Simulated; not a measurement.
Basis-set extrapolation for C$_{3}$H$_{3}$NO (`CC(=O)C#N`) (PBE0-D4/def2-TZVP geometry, frozen core). Multiplicity 1, RHF reference.

```
                     cc-pV(T+d)Z  cc-pV(Q+d)Z
                 HF  -244.727581  -244.744581
    MP2 correlation    -0.889667    -0.949856
CCSD(T) correlation    -0.945705    -1.000379
```

Energies in hartree. Use E(X) = E(∞) + A·exp(−5.46·√X) for Hartree–Fock and E(X) = E(∞) + B·X^(−3.05) for correlation, with X = 3 and 4.

Q: What is the CCSD(T) energy at the basis-set limit?

A: HF limit: -244.744581 + (-0.017000) × 0.30130 = -244.74970. Correlation limit: -1.000379 + (-0.054674) × 0.71189 = -1.03930. Total: -245.78900 hartree, 72.6 kcal/mol below CCSD(T)/cc-pV(T+d)Z.

Wall-clock time of a run on this molecule: PBE0-D4/def2-TZVP vibrational analysis, 73 s. It ran on one NVIDIA H100 GPU, with 2 threads of AMD EPYC 7R13. Shared host and GPU; development build.
